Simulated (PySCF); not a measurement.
C5H5N, SMILES `c1ccncc1`, neutral singlet in the gas phase. 

Cartesian coordinates (Å):
SMILES: c1ncccc1
```xyz
11

C     -0.0327     1.1954    -0.0065
C      1.1866     0.5152    -0.0125
C      1.1679    -0.8836    -0.0044
N      0.0439    -1.6044     0.0087
C     -1.1179    -0.9460     0.0144
C     -1.2130     0.4496     0.0072
H     -0.0626     2.2881    -0.0124
H      2.1361     1.0551    -0.0232
H      2.1089    -1.4467    -0.0088
H     -2.0267    -1.5596     0.0251
H     -2.1906     0.9369     0.0123
```
Charge 0, multiplicity 1.

All levels are single points at this geometry (B3LYP-D3(BJ)/def2-SVP); Pople sets use spherical d functions. Orbital energies aren't observables, and empty levels follow the basis.

HF/3-21G in PySCF gives HOMO (eV) = -9.60.

Task: Estimate the HOMO (eV) from each of these levels: B3LYP-D3(BJ)/def2-TZVP in PySCF; PBE-D3(BJ)/def2-TZVP in PySCF; B3LYP/3-21G in PySCF; BP86/6-31G* in PySCF; PBE/6-31G* in PySCF.

Result: 
| level | HOMO (eV) |
|---|---|
| B3LYP-D3(BJ)/def2-TZVP in PySCF | -7.16 |
| PBE-D3(BJ)/def2-TZVP in PySCF | -5.84 |
| B3LYP/3-21G in PySCF | -6.55 |
| BP86/6-31G* in PySCF | -5.63 |
| PBE/6-31G* in PySCF | -5.51 |
